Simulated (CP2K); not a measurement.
**C3H9N (propylamine): HF/3-21G**

Aim: the vertical singlet–triplet gap of C3H9N (propylamine) at HF/3-21G, from 2 runs. 

Program for the calculation: CP2K 2026.2.

2 further runs of the same task are left out: 2 set aside as unsound or not needed.

## (1) The structure to begin with

The species is C3H9N (13 atoms), meant as a singlet with charge 0. As SMILES, `CCCN`. The shape is that of a PBE0-D4/def2-TZVP optimisation. This is one conformer, not always the lowest.

Bond lengths: C1–C2 1.519 Å, C2–C3 1.526 Å, C3–N4 1.453 Å, C1–H5 1.092 Å, C1–H6 1.094 Å, C1–H7 1.093 Å, C2–H8 1.097 Å, C2–H9 1.096 Å, C3–H10 1.096 Å, C3–H11 1.095 Å, N4–H12 1.013 Å, N4–H13 1.012 Å. Some angles: C1–C2–C3 113.6°, C2–C3–N4 116.6°, C1–C2–H8 109.8°, C1–C2–H9 109.6°, C3–C2–H8 108.9°, C3–C2–H9 108.5°, C2–C1–H5 111.5°, C2–C1–H6 111.0°, C2–C1–H7 111.6°, C2–C3–H10 109.2°.

## (2) A single-point energy at HF/3-21G

Contents of qs.inp:

```
&FORCE_EVAL
    METHOD QUICKSTEP
    &DFT
        BASIS_SET_FILE_NAME ./3_21g.basis
        POTENTIAL_FILE_NAME POTENTIAL
        CHARGE 0
        MULTIPLICITY 1
        &QS
            METHOD GAPW
            EPS_DEFAULT 1.0E-10
        &END QS
        &MGRID
            CUTOFF 280
            REL_CUTOFF 50
            NGRIDS 4
        &END MGRID
        &POISSON
            PERIODIC NONE
            POISSON_SOLVER MULTIPOLE
        &END POISSON
        &SCF
            SCF_GUESS ATOMIC
            EPS_SCF 1.0E-07
            MAX_SCF 100
            ADDED_MOS 3
            &DIAGONALIZATION
                ALGORITHM STANDARD
            &END DIAGONALIZATION
            &MIXING
                METHOD DIRECT_P_MIXING
                ALPHA 0.4
            &END MIXING
        &END SCF
        &XC
            &XC_FUNCTIONAL NONE
            &END XC_FUNCTIONAL
            &HF
                FRACTION 1
                &SCREENING
                    EPS_SCHWARZ 1.0E-10
                    SCREEN_ON_INITIAL_P F
                &END SCREENING
                &INTERACTION_POTENTIAL
                    POTENTIAL_TYPE COULOMB
                &END INTERACTION_POTENTIAL
                &MEMORY
                    MAX_MEMORY 1050
                &END MEMORY
            &END HF
        &END XC
        &PRINT
            &MOMENTS
                PERIODIC F
                REFERENCE COM
                MAX_MOMENT 1
            &END MOMENTS
            &MO ON
                ENERGIES T
                OCCUPATION_NUMBERS T
                NDIGITS 6
                &EACH
                    QS_SCF 0
                &END EACH
                ADD_LAST NUMERIC
            &END MO
            &LOWDIN ON
            &END LOWDIN
            &HIRSHFELD OFF
            &END HIRSHFELD
        &END PRINT
    &END DFT
    &SUBSYS
        &CELL
            ABC [angstrom] 11.2 10.2 10.3
            PERIODIC NONE
        &END CELL
        &COORD
            C     -1.377900     0.221800     0.509700
            C     -0.298300    -0.788700     0.163000
            C      1.099100    -0.182300     0.067600
            N      1.304000     0.822500    -0.961500
            H     -2.359000    -0.251500     0.588100
            H     -1.167200     0.709300     1.466500
            H     -1.456900     1.003200    -0.251000
            H     -0.539700    -1.277600    -0.788900
            H     -0.282600    -1.582700     0.918600
            H      1.361700     0.270300     1.030600
            H      1.826800    -0.983100    -0.098000
            H      1.066200     0.451400    -1.873800
            H      0.709100     1.626300    -0.805800
        &END COORD
        &TOPOLOGY
            &CENTER_COORDINATES
            &END CENTER_COORDINATES
        &END TOPOLOGY
        &KIND C
            BASIS_SET 3-21G
            POTENTIAL ALL
            LEBEDEV_GRID 194
            RADIAL_GRID 100
        &END KIND
        &KIND N
            BASIS_SET 3-21G
            POTENTIAL ALL
            LEBEDEV_GRID 194
            RADIAL_GRID 100
        &END KIND
        &KIND H
            BASIS_SET 3-21G
            POTENTIAL ALL
            LEBEDEV_GRID 194
            RADIAL_GRID 100
        &END KIND
    &END SUBSYS
&END FORCE_EVAL

&GLOBAL
    PROJECT_NAME qs
    RUN_TYPE ENERGY
    PRINT_LEVEL MEDIUM
&END GLOBAL
```

On the command line:

```console
$ OMP_NUM_THREADS=1 cp2k.psmp qs.inp > qs.out
```

What it wrote (excerpt; [...] marks lines left out):

```text
CP2K| version string:                                       CP2K version 2026.2
[...]
 GLOBAL| Method name                                                        CP2K
[...]
 GLOBAL| Run type                                                         ENERGY
[...]
 DFT| Spin restricted Kohn-Sham (RKS) calculation                            RKS
 DFT| Multiplicity                                                             1
[...]
 DFT| Charge                                                                   0
[...]
 QS| Method:                                                                GAPW
[...]
 QS| Density cutoff [a.u.]:                                                140.0
[...]
 QS| Relative density cutoff [a.u.]:                                        25.0
[...]
                             - Atoms:                                         13
[...]
                             - Spherical basis functions:                     54
[...]
 Number of electrons:                                                         34
[...]
     1 P_Mix/Diag. 0.40E+00    0.8     0.47564774      -173.7821264761 -1.74E+02
[...]
    17 DIIS/Diag.  0.53E-07    0.3     0.00000004      -172.3223971488 -2.56E-13
  *** SCF run converged in    17 steps ***
[...]
  Overlap energy of the core charge distribution:               0.00000597209787
  Self energy of the core charge distribution:               -147.83208223016274
  Core Hamiltonian energy:                                    -23.96609411300829
  Hartree energy:                                              57.47148521421970
  Exchange-correlation energy:                                  0.00000000000000
  Hartree-Fock Exchange energy:                               -25.30418493820660
[...]
                     Mulliken Population Analysis
 #  Atom  Element  Kind  Atomic population                           Net charge
       1     C        1          6.581957                             -0.581957
       2     C        1          6.452025                             -0.452025
       3     C        1          6.188250                             -0.188250
       4     N        2          7.765918                             -0.765918
       5     H        3          0.793710                              0.206290
       6     H        3          0.802067                              0.197933
       7     H        3          0.814342                              0.185658
       8     H        3          0.803723                              0.196277
       9     H        3          0.795285                              0.204715
      10     H        3          0.790841                              0.209159
      11     H        3          0.784766                              0.215234
      12     H        3          0.716694                              0.283306
[...]
  Dipole moment [Debye]
    X= -0.1613451E+01 Y= -0.5059797E+00 Z= -0.2536502E-02  Total=      1.6909305
 ENERGY| Total FORCE_EVAL ( QS ) energy [hartree]           -172.322397148820073
[...]
```

It took 7.5 s on 1 thread of Arm Neoverse V1, shared host; peak memory 0.6 GiB.

## (3) The triplet, same level

Contents of calc.inp:

```
&GLOBAL
  PROJECT calc
  RUN_TYPE ENERGY
  PRINT_LEVEL MEDIUM
&END

&FORCE_EVAL
  METHOD QUICKSTEP
  &DFT
    BASIS_SET_FILE_NAME ./3_21g.basis
    POTENTIAL_FILE_NAME POTENTIAL
    CHARGE 0
    MULTIPLICITY 3
    UKS T
    &QS
      METHOD GAPW
      EPS_DEFAULT 1.0E-10
    &END
    &MGRID
      CUTOFF 280
      REL_CUTOFF 50
      NGRIDS 4
    &END
    # isolated system
    &POISSON
      PERIODIC NONE
      POISSON_SOLVER MULTIPOLE
    &END
    &SCF
      SCF_GUESS ATOMIC
      EPS_SCF 1.0E-07
      MAX_SCF 150
      ADDED_MOS 5
      &DIAGONALIZATION
        ALGORITHM STANDARD
      &END
      &MIXING
        METHOD DIRECT_P_MIXING
        ALPHA 0.4
      &END
    &END
    # exchange and correlation
    &XC
      &XC_FUNCTIONAL NONE
      &END
      &HF
        FRACTION 1
        &SCREENING
          EPS_SCHWARZ 1.0E-10
          SCREEN_ON_INITIAL_P F
        &END
        &INTERACTION_POTENTIAL
          POTENTIAL_TYPE COULOMB
        &END
        &MEMORY
          MAX_MEMORY 1050
        &END
      &END
    &END
    # extra output
    &PRINT
      &MOMENTS
        PERIODIC F
        REFERENCE COM
        MAX_MOMENT 1
      &END
      &MO ON
        ENERGIES T
        OCCUPATION_NUMBERS T
        NDIGITS 6
        &EACH
          QS_SCF 0
        &END
        ADD_LAST NUMERIC
      &END
      &LOWDIN ON
      &END
      &HIRSHFELD OFF
      &END
    &END
  &END
  # atoms, cell and kinds
  &SUBSYS
    &CELL
      ABC [angstrom] 11.2 10.2 10.3
      PERIODIC NONE
    &END
    &COORD
      C     -1.377900     0.221800     0.509700
      C     -0.298300    -0.788700     0.163000
      C      1.099100    -0.182300     0.067600
      N      1.304000     0.822500    -0.961500
      H     -2.359000    -0.251500     0.588100
      H     -1.167200     0.709300     1.466500
      H     -1.456900     1.003200    -0.251000
      H     -0.539700    -1.277600    -0.788900
      H     -0.282600    -1.582700     0.918600
      H      1.361700     0.270300     1.030600
      H      1.826800    -0.983100    -0.098000
      H      1.066200     0.451400    -1.873800
      H      0.709100     1.626300    -0.805800
    &END
    &TOPOLOGY
      &CENTER_COORDINATES
      &END
    &END
    &KIND C
      BASIS_SET 3-21G
      POTENTIAL ALL
      LEBEDEV_GRID 194
      RADIAL_GRID 100
    &END
    &KIND N
      BASIS_SET 3-21G
      POTENTIAL ALL
      LEBEDEV_GRID 194
      RADIAL_GRID 100
    &END
    &KIND H
      BASIS_SET 3-21G
      POTENTIAL ALL
      LEBEDEV_GRID 194
      RADIAL_GRID 100
    &END
  &END
&END
```

On the command line:

```console
$ OMP_NUM_THREADS=1 cp2k.psmp calc.inp > calc.out
```

What it wrote (excerpt; [...] marks lines left out):

```text
CP2K| version string:                                       CP2K version 2026.2
[...]
 GLOBAL| Method name                                                        CP2K
[...]
 GLOBAL| Run type                                                         ENERGY
[...]
 DFT| Spin unrestricted (spin-polarized) Kohn-Sham calculation               UKS
 DFT| Multiplicity                                                             3
[...]
 DFT| Charge                                                                   0
[...]
 QS| Method:                                                                GAPW
[...]
 QS| Density cutoff [a.u.]:                                                140.0
[...]
 QS| Relative density cutoff [a.u.]:                                        25.0
[...]
                             - Atoms:                                         13
[...]
                             - Spherical basis functions:                     54
[...]
 Number of electrons:                                                         18
[...]
     1 P_Mix/Diag. 0.40E+00    0.9     0.96982722      -173.8704189449 -1.74E+02
[...]
    45 DIIS/Diag.  0.33E-07    0.5     0.00000006      -172.0559730334  3.69E-13
  *** SCF run converged in    45 steps ***
[...]
  Overlap energy of the core charge distribution:               0.00000597209787
  Self energy of the core charge distribution:               -147.83208223016274
  Core Hamiltonian energy:                                    -23.85541517278542
  Hartree energy:                                              57.61196104099636
  Exchange-correlation energy:                                  0.00000000000000
  Hartree-Fock Exchange energy:                               -25.23269521681654
[...]
  Ideal and single determinant S**2 :                    2.000000       2.007318
[...]
  Dipole moment [Debye]
    X=  0.7518579E+00 Y= -0.1775299E+01 Z=  0.1320768E+01  Total=      2.3369650
 ENERGY| Total FORCE_EVAL ( QS ) energy [hartree]           -172.055973033385555
[...]
```

Wall time 26 s (1 thread of Arm Neoverse V1, shared host); peak memory 0.64 GiB.

## (4) What came out

At HF/3-21G:

| quantity | value |
| --- | --- |
| singlet: total energy | -172.32240 Eh |
| singlet: dipole moment | 1.69 D |
| singlet: HOMO energy | -10.02 eV |
| singlet: LUMO energy | 6.81 eV |
| singlet: HOMO–LUMO gap | 16.83 eV |
| triplet: total energy | -172.05597 Eh |
| triplet: dipole moment | 2.34 D |
| triplet: HOMO energy (highest over α and β) | -1.17 eV |
| triplet: LUMO energy (lowest over α and β) | 1.69 eV |
| triplet: ⟨S²⟩ | 2.007 |
| vertical energy of the triplet above the singlet | 7.250 eV |

What this shows: At this shape the triplet lies 7.25 eV (167 kcal/mol) above the singlet.
